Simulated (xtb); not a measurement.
The xtb input:
```
$ xtb mol.xyz --gfn 0 --chrg 1 --uhf 3 --json

# file mol.xyz
6

C      0.02026430     0.75833993     0.00748046
C     -0.02026430    -0.75833993    -0.00748046
O      1.03960208     1.38537393     0.03158832
H     -0.97907997     1.22841153    -0.00597192
O     -1.03960208    -1.38537393    -0.03158832
H      0.97907997    -1.22841153     0.00597192
```

Question: Predict the partial charges in atom order from xtb 6.7.1 with GFN0-xTB.

Answer: C1 0.30, C2 0.30, O3 -0.08, H4 0.28, O5 -0.08, H6 0.28

Question: Predict the total energy from GFN0-xTB.

Answer: -9.886465 Ha
